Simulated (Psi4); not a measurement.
# [AlH4]− (SMILES [H][Al-]([H])([H])[H]) at B2PLYP/aug-pcseg-3 (density fitting, density fitting for correlation, sweep point 4)

Aim: the vertical ionisation energy of [AlH4]− at B2PLYP/aug-pcseg-3 (density fitting, density fitting for correlation, sweep point 4), from 2 runs. 

The results are computed with Psi4 1.11.

## 1. Starting point

The species is [AlH4]− (5 atoms), meant as a singlet with charge -1. SMILES: `[H][Al-]([H])([H])[H]`. Geometry: a GFN2-xTB relaxation, a rough one for these elements and not checked as a minimum.

Bond lengths: Al1–H2 1.627 Å, Al1–H3 1.628 Å, Al1–H4 1.628 Å, Al1–H5 1.628 Å. Angles: H2–Al1–H3 109.3°, H2–Al1–H4 109.4°, H2–Al1–H5 109.6°, H3–Al1–H4 109.3°, H3–Al1–H5 109.5°, H4–Al1–H5 109.6°.

## 2. A single-point energy at B2PLYP/aug-pcseg-3 (density fitting, density fitting for correlation, sweep point 4)

File job.dat:

```
memory 1600 MB

molecule {
  -1 1
  Al    -0.001450    -0.001080    -0.000010
  H      0.012860    -0.019320     1.627070
  H      1.530040     0.013000    -0.552880
  H     -0.773910     1.334120    -0.520140
  H     -0.767540    -1.326720    -0.554050
  symmetry c1
}

set {
  reference rks
  puream true
  scf_type df
  dft_radial_points 99
  dft_spherical_points 590
  num_frozen_docc 5
}

energy_value, wavefunction = energy('b2plyp/aug-pcseg-3', return_wfn=True)
```

Command:

```bash
$ psi4 -i job.dat -o job.out -n 1
```

job.out:

```text
[...]
  Running in c1 symmetry.
[...]
  Nuclear repulsion =   18.097726282604977
[...]
  Multiplicity = 1
[...]
  Nalpha       = 9
  Nbeta        = 9
[...]
    Number of basis functions: 285
[...]
   @DF-RKS iter   1:  -244.63076173054807   -5.65111e-01   8.91070e-04 ADIIS/DIIS
[...]
   @DF-RKS iter   6:  -244.68901622045911   -1.06921e-07   5.18507e-08 DIIS
[...]
    Orbital Energies [Eh]
    ---------------------
    Doubly Occupied:
       1A    -56.754039     2A     -4.179604     3A     -2.633642
       4A     -2.633637     5A     -2.633629     6A     -0.271403
       7A     -0.128644     8A     -0.128411     9A     -0.128175
[...]
  @DF-RKS Final Energy:  -244.68901622045911
   => Energetics <=
    Nuclear Repulsion Energy =             18.0977262826049774
    One-Electron Energy =                -379.6445712794959491
    Two-Electron Energy =                 126.5659571514314905
    DFT Exchange-Correlation Energy =      -9.7081283749996459
    Empirical Dispersion Energy =           0.0000000000000000
    VV10 Nonlocal Energy =                  0.0000000000000000
    Total Energy =                       -244.6890162204591093
[...]
 Multipole Moments:
 ------------------------------------------------------------------------------------
     Multipole            Electronic (a.u.)      Nuclear  (a.u.)        Total (a.u.)
 ------------------------------------------------------------------------------------
 L = 1.  Multiply by 2.5417464519 to convert [e a0] to [Debye]
 Dipole X            :         -0.0115461            0.0061317           -0.0054144
 Dipole Y            :         -0.0083295            0.0045670           -0.0037625
 Dipole Z            :          0.0004879            0.0000338            0.0005217
 Magnitude           :                                                    0.0066139
[...]
```

It took 18 s on 1 thread of Intel Xeon 6975P-C (Granite Rapids), shared host; peak memory 1.5 GiB.

## 3. Doublet neutral AlH4, same level

File input.in:

```
memory 1600 mb

molecule mol {
  0 2
  Al    -0.001450    -0.001080    -0.000010
  H      0.012860    -0.019320     1.627070
  H      1.530040     0.013000    -0.552880
  H     -0.773910     1.334120    -0.520140
  H     -0.767540    -1.326720    -0.554050
  symmetry c1
}

set {
  basis                aug-pcseg-3
  reference            uks
  puream               true
  scf_type             df
  dft_radial_points    99
  dft_spherical_points 590
  num_frozen_docc      5
  maxiter              150
}

result, w = energy('b2plyp', return_wfn=True)
```

Command:

```bash
$ psi4 -n 1 input.in input.out
```

input.out:

```text
[...]
  Running in c1 symmetry.
[...]
  Nuclear repulsion =   18.097726282604977
[...]
  Multiplicity = 2
[...]
  Nalpha       = 9
  Nbeta        = 8
[...]
    Number of basis functions: 285
[...]
   @DF-UKS iter   1:  -244.49159524620978   -4.25945e-01   6.80941e-04 DIIS/ADIIS
[...]
   @DF-UKS iter  36:  -244.52319598010851   -6.56816e-07   3.50924e-07 DIIS
[...]
   @S^2 Observed:                7.678890558E-01
[...]
    Orbital Energies [Eh]
    ---------------------
    Alpha Occupied:
       1A    -57.011226     2A     -4.436728     3A     -2.895666
       4A     -2.888542     5A     -2.888247     6A     -0.582254
       7A     -0.444721     8A     -0.368532     9A     -0.343746
    Alpha Virtual:
      10A      0.002371    11A      0.012837    12A      0.012897
      13A      0.015358    14A      0.037252    15A      0.039910
      16A      0.040574    17A      0.045596    18A      0.046677
      19A      0.047376    20A      0.057114    21A      0.058833
      22A      0.060139    23A      0.097832    24A      0.104088
      25A      0.104461    26A      0.104483    27A      0.104953
[...]
  @DF-UKS Final Energy:  -244.52319598010851
   => Energetics <=
    Nuclear Repulsion Energy =             18.0977262826049774
    One-Electron Energy =                -375.2634331763787259
    Two-Electron Energy =                 122.2257261046737113
    DFT Exchange-Correlation Energy =      -9.5832151910084633
    Empirical Dispersion Energy =           0.0000000000000000
    VV10 Nonlocal Energy =                  0.0000000000000000
    Total Energy =                       -244.5231959801085111
[...]
 Multipole Moments:
 ------------------------------------------------------------------------------------
     Multipole            Electronic (a.u.)      Nuclear  (a.u.)        Total (a.u.)
 ------------------------------------------------------------------------------------
 L = 1.  Multiply by 2.5417464519 to convert [e a0] to [Debye]
 Dipole X            :          0.9112331            0.0061317            0.9173647
 Dipole Y            :          0.1560511            0.0045670            0.1606181
 Dipole Z            :         -0.2231163            0.0000338           -0.2230825
 Magnitude           :                                                    0.9576649
[...]
```

It took 2.3 min on 1 thread of Intel Xeon 6975P-C (Granite Rapids), shared host; peak memory 1.5 GiB.

## 4. Results

Level: B2PLYP/aug-pcseg-3 (density fitting, density fitting for correlation, sweep point 4), 5 core orbitals frozen.

| quantity | value |
| --- | --- |
| singlet [AlH4]−: total energy | -244.73423 Eh |
| singlet [AlH4]−: HOMO energy (SCF part's orbitals) | -3.49 eV |
| singlet [AlH4]−: LUMO energy (SCF part's orbitals) | 2.40 eV |
| singlet [AlH4]−: HOMO–LUMO gap (to an unbound level, set by the basis) | 5.89 eV |
| doublet neutral AlH4: total energy | -244.56095 Eh |
| doublet neutral AlH4: HOMO energy (SCF part's orbitals) (highest over α and β) | -9.00 eV |
| doublet neutral AlH4: LUMO energy (SCF part's orbitals) (lowest over α and β) | -5.60 eV |
| doublet neutral AlH4: ⟨S²⟩ | 0.768 |
| vertical detachment energy (to the doublet neutral) | 4.715 eV |

The vertical ionisation energy comes to 4.72 eV (109 kcal/mol). −ε(HOMO) before ionisation, 3.49 eV, is 1.23 eV below this ionisation energy.
